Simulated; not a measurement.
Input file for the program: R-wB97X-V/def2-TZVPPD on C2H3N (SMILES CC#N). Files ending in .json are basis or fitting sets from the Basis Set Exchange.

Input:
```yaml
crystal:
  periodic: [false, false, false]
  atoms:
    - {symbol: C, position_ang: [-0.58072031, -0.79723821, 4.08470820]}
    - {symbol: C, position_ang: [-0.41011398, -0.49996932, 2.67860380]}
    - {symbol: N, position_ang: [-0.27479104, -0.26508427, 1.56746897]}
    - {symbol: H, position_ang: [-0.13451730, -1.76566968, 4.31278204]}
    - {symbol: H, position_ang: [-0.09466325, -0.02761259, 4.68504338]}
    - {symbol: H, position_ang: [-1.64310485, -0.82521665, 4.32871969]}
basis:
  gaussian:
    orbitals: def2-TZVPPD.json
hamiltonian:
  xc: {name: wB97X-V}
scf: {lower_state_search: off}
```

It printed:

```
WARN dft: RAYON_NUM_THREADS=2 ignored (pool sized by the plan → 2); use --threads N
Functional definition: wB97X-V
these checks for a lower state are left out or cut short: stability, starts, cluster_reference, orbital_swaps, neighbouring_geometries, increment
integrals: 0.06 GiB planned
704 factors; their error is unknown
integrals: 0.10 GiB planned
211 factors; integrals over basis functions are off by at most 2.0e-5 eV
mean field: 0.71 GiB planned
mean field evaluation 1: about -3609.2297 eV, gradient 4.1e1 eV
mean field evaluation 2: about -3609.0985 eV, gradient 4.4e1 eV
mean field evaluation 4: about -3612.6628 eV, gradient 1.6e0 eV
mean field evaluation 8: about -3612.6735 eV, gradient 9.0e-2 eV
mean field evaluation 16: about -3612.6653 eV, gradient 5.9e-6 eV
mean field -3612.66530716 eV, -132.7630012857 hartree, gradient 5.9e-6 eV, S^2 0.000000; 0 other end points of the search recorded, 0 dependent functions left out
reference -3612.66530551 eV, -132.7630012251 hartree; 11, 11 occupied and 151, 151 virtual orbitals, 704 factors
Total energy: -3612.66530551 eV, -132.7630012251 hartree
Checks for a lower state left out: stability, starts, cluster_reference, orbital_swaps, neighbouring_geometries, increment
```

The run converged.

Cost: about 3.0 core-seconds (a rough figure).
